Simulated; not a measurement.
**Relative stability**

Two relaxed structures of C₄H₅ (charge +1), closed shell (PBE0-D4/def2-TZVP; forces vanish, vibrations not checked).

A:

```
9
angstrom
C -0.3531 0.6656 -1.5006
C 0.1244 -0.0796 -0.3502
C 0.7935 -1.1476 0.1818
C 0.2131 -0.2503 1.0042
H -0.4786 1.7218 -1.2631
H -1.3429 0.2620 -1.7552
H 1.3733 -2.0519 0.0540
H 0.2955 0.5188 -2.3640
H -0.0069 0.0822 2.0098
```

B:

```
9
angstrom
C -0.4361 0.8138 -1.6157
C 0.0435 0.1228 -0.6623
C 0.5665 -0.6250 0.3550
C 0.0572 -0.4527 1.6071
H -0.0135 1.7876 -1.8710
H -1.2806 0.4490 -2.2038
H 1.3659 -1.3308 0.1472
H -0.7420 0.2578 1.7941
H 0.4390 -1.0226 2.4494
```

Computed with an electronic-structure code (basis: def2-TZVPP); correlated methods freeze the cores. B3LYP uses VWN-RPA correlation.

Question: Which structure is lower at CCSD(T), and by how much? (An estimate is asked for; the value comes from the calculation.)

Answer: By the calculation: A, by 15.69 kcal/mol (electronic energy, against the other). By their contacts, A is C₄H₅ ([CH3][C]1[CH][CH]1), total charge +1 and B is C₄H₅ ([CH2][C][CH][CH2]), total charge +1.

All methods give the same order:

```csv
method,E(B) − E(A) (kcal/mol)
PBE-D4,13.54
r2SCAN-D4,15.24
PBE0-D4,18.73
B3LYP-D4,11.84
wB97M-V,17.58
HF,19.72
MP2,20.29
CCSD,17.32
CCSD(T),15.69
```

The T1 diagnostic stays at or below 0.018.

Labels in which every atom is bracketed show which atoms are joined, not bond orders.

For scale, one of the runs: CCSD(T)/def2-TZVPP, 194 basis functions, launched by `dft run in.yaml --threads 2 --pin off --events-out ev --progress --plain --max-ram 4352MiB`. Time: 54 s of wall clock on 2 CPU threads of an Arm Neoverse V1; the host was shared. Peak host memory: 2.3 GiB.
